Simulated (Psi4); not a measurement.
**C2H3O (acetyl radical): UOMP2/def2-TZVP (density fitting for correlation)**

What is the vertical ionisation energy of C2H3O (acetyl radical) at UOMP2/def2-TZVP (density fitting for correlation)? 

The calculation is run with Psi4 1.11.

2 further runs of the same task are left out: 2 set aside as unsound or not needed.

## (1) The system as given

C2H3O: 6 atoms, total charge 0, spin state doublet. As SMILES, `C[C]=O`. Geometry: relaxed at PBE0-D4/def2-TZVP.

Bond lengths: C1–C2 1.497 Å, C2–O3 1.175 Å, C1–H4 1.091 Å, C1–H5 1.094 Å, C1–H6 1.092 Å. Angles: C1–C2–O3 129.3°, C2–C1–H4 108.7°, C2–C1–H5 111.4°, C2–C1–H6 108.4°, H4–C1–H5 110.6°, H4–C1–H6 107.1°, H5–C1–H6 110.5°.

## (2) The energy at UOMP2/def2-TZVP (density fitting for correlation)

Input file c2h3o.py:

```python
import psi4

psi4.set_memory('1600 MB')
psi4.set_num_threads(1)
psi4.set_output_file('c2h3o.out', False)

molecule = psi4.geometry("""
0 2
C     -0.150600     0.360900    -0.246200
C     -0.095300    -0.937800     0.496900
O      0.811800    -1.439800     1.050900
H     -0.929700     0.983800     0.196900
H      0.814100     0.875700    -0.222400
H     -0.450200     0.157100    -1.276100
symmetry c1
""")

psi4.set_options({
    'reference': 'uhf',
    'puream': True,
    'e_convergence': 1e-09,
    'd_convergence': 1e-08,
    'scf_type': 'pk',
    'num_frozen_docc': 3,
    'maxiter': 100,
})

e_tot = psi4.energy("omp2/def2-TZVP")
print('E =', round(e_tot, 9))
```

Launch:

```
$ python c2h3o.py
```

c2h3o.out:

```text
[...]
  Running in c1 symmetry.
[...]
  Nuclear repulsion =   63.255822701475459
[...]
  Multiplicity = 2
[...]
  Nalpha       = 12
  Nbeta        = 11
[...]
    Number of basis functions: 111
[...]
   @UHF iter   1:  -152.26231705246266   -7.94163e-01   3.96346e-03 ADIIS/DIIS
[...]
   @UHF iter  17:  -152.36176965596974   -1.24771e-11   8.76500e-09 DIIS
[...]
   @S^2 Observed:                7.630720157E-01
[...]
    Orbital Energies [Eh]
    ---------------------
    Alpha Occupied:
       1A    -20.593158     2A    -11.338782     3A    -11.262269
       4A     -1.443055     5A     -1.040101     6A     -0.775224
       7A     -0.678186     8A     -0.654632     9A     -0.623060
      10A     -0.567830    11A     -0.534988    12A     -0.362746
    Alpha Virtual:
      13A      0.139119    14A      0.139737    15A      0.203128
      16A      0.206225    17A      0.236310    18A      0.262539
      19A      0.315210    20A      0.318276    21A      0.353845
      22A      0.374558    23A      0.408635    24A      0.511114
      25A      0.557084    26A      0.570966    27A      0.587861
[...]
  @UHF Final Energy:  -152.36176965596974
   => Energetics <=
    Nuclear Repulsion Energy =             63.2558227014754593
    One-Electron Energy =                -332.1574605115018244
    Two-Electron Energy =                 116.5398681540566486
    Total Energy =                       -152.3617696559697379
  UHF NO Occupations:
  HONO-2 :   10  A 1.9983300
  HONO-1 :   11  A 1.9965730
[...]
 Multipole Moments:
 ------------------------------------------------------------------------------------
     Multipole            Electronic (a.u.)      Nuclear  (a.u.)        Total (a.u.)
 ------------------------------------------------------------------------------------
 L = 1.  Multiply by 2.5417464519 to convert [e a0] to [Debye]
 Dipole X            :          0.6728235           -1.1462802           -0.4734567
 Dipole Y            :         -2.8457207            3.7120173            0.8662966
 Dipole Z            :          1.7986267           -2.4270709           -0.6284442
 Magnitude           :                                                    1.1702877
[...]
	Warning: cc_lambda option is changed to TRUE
	For this residual convergence, default PCG convergence is:     1.00e-07
[...]
	DF-SCS-MP2 Total Energy (a.u.)     :  -152.88097348529894
	DF-SOS-MP2 Total Energy (a.u.)     :  -152.87712978444711
[...]
	DF-SCS-OMP2 Total Energy (a.u.)    :  -152.88996763140602
	DF-SOS-OMP2 Total Energy (a.u.)    :  -152.84395754505155
	DF-SCS(N)-OMP2 Total Energy (a.u.) :  -152.59289639314315
[...]
	DF-OMP2 Total Energy (a.u.)        :  -152.89965540296029
[...]
```

The script printed:

```text
E = -152.899655403
```

Wall time 71 s (1 thread of Intel Xeon Platinum 8259CL at 2.50GHz (Skylake/Cascade Lake), shared host); peak memory 0.48 GiB.

## (3) The singlet cation at the same level

Input file calc.in:

```
memory 1600 MB

molecule {
  1 1
  C     -0.150600     0.360900    -0.246200
  C     -0.095300    -0.937800     0.496900
  O      0.811800    -1.439800     1.050900
  H     -0.929700     0.983800     0.196900
  H      0.814100     0.875700    -0.222400
  H     -0.450200     0.157100    -1.276100
  units angstrom
  symmetry c1
}

set puream true
set e_convergence 1e-09
set d_convergence 1e-08
set scf_type pk
set num_frozen_docc 3

energy('omp2/def2-TZVP')
print_variables()
```

Launch:

```
$ psi4 -n 1 calc.in calc.out
```

calc.out:

```text
[...]
  Running in c1 symmetry.
[...]
  Nuclear repulsion =   63.255822701475459
[...]
  Multiplicity = 1
[...]
  Nalpha       = 11
  Nbeta        = 11
[...]
    Number of basis functions: 111
[...]
   @RHF iter   1:  -151.91642581303836   -4.48272e-01   4.40720e-03 ADIIS/DIIS
[...]
   @RHF iter  13:  -152.05309978921207   -1.76783e-11   8.32117e-09 DIIS
[...]
    Orbital Energies [Eh]
    ---------------------
    Doubly Occupied:
       1A    -20.978991     2A    -11.727867     3A    -11.545509
       4A     -1.783596     5A     -1.314525     6A     -1.072318
       7A     -0.943263     8A     -0.930483     9A     -0.926012
      10A     -0.832676    11A     -0.824632
[...]
  @RHF Final Energy:  -152.05309978921207
   => Energetics <=
    Nuclear Repulsion Energy =             63.2558227014754593
    One-Electron Energy =                -324.8581010807197913
    Two-Electron Energy =                 109.5491785900322697
    Total Energy =                       -152.0530997892120695
[...]
 Multipole Moments:
 ------------------------------------------------------------------------------------
     Multipole            Electronic (a.u.)      Nuclear  (a.u.)        Total (a.u.)
 ------------------------------------------------------------------------------------
 L = 1.  Multiply by 2.5417464519 to convert [e a0] to [Debye]
 Dipole X            :          0.3611552           -1.1462802           -0.7851250
 Dipole Y            :         -2.9470772            3.7120173            0.7649402
 Dipole Z            :          1.7607337           -2.4270709           -0.6663372
 Magnitude           :                                                    1.2827938
[...]
	Warning: cc_lambda option is changed to TRUE
	For this residual convergence, default PCG convergence is:     1.00e-07
[...]
	DF-MP2 Total Energy (a.u.)         :  -152.59703931949539
[...]
	DF-MP2 Total Energy (a.u.)         :  -152.61036819953068
[...]
	DF-OMP2 Total Energy (a.u.)        :  -152.61036819962089
[...]
```

Wall time 33 s (1 thread of Intel Xeon Platinum 8259CL at 2.50GHz (Skylake/Cascade Lake), shared host); peak memory 0.48 GiB.

## (4) Results

Level: UOMP2/def2-TZVP (density fitting for correlation), 3 core orbitals frozen.

| quantity | value |
| --- | --- |
| doublet C2H3O: total energy | -152.89966 Eh |
| doublet C2H3O: HOMO energy (Hartree–Fock orbitals) (highest over α and β) | -9.87 eV |
| doublet C2H3O: LUMO energy (Hartree–Fock orbitals) (lowest over α and β) | 2.58 eV |
| doublet C2H3O: correlation energy (3 core orbitals frozen) | -537.9 mEh |
| doublet C2H3O: ⟨S²⟩ of the reference determinant | 0.763 |
| singlet cation: total energy | -152.61037 Eh |
| singlet cation: HOMO energy (Hartree–Fock orbitals) | -22.44 eV |
| singlet cation: LUMO energy (Hartree–Fock orbitals) | -6.97 eV |
| singlet cation: HOMO–LUMO gap (Hartree–Fock orbitals) | 15.47 eV |
| singlet cation: correlation energy (3 core orbitals frozen) | -557.3 mEh |
| vertical ionisation energy (to the singlet cation) | 7.872 eV |

The vertical ionisation energy comes to 7.87 eV (760 kJ/mol). Only the singlet of the ionised species was computed; a triplet could lie lower.
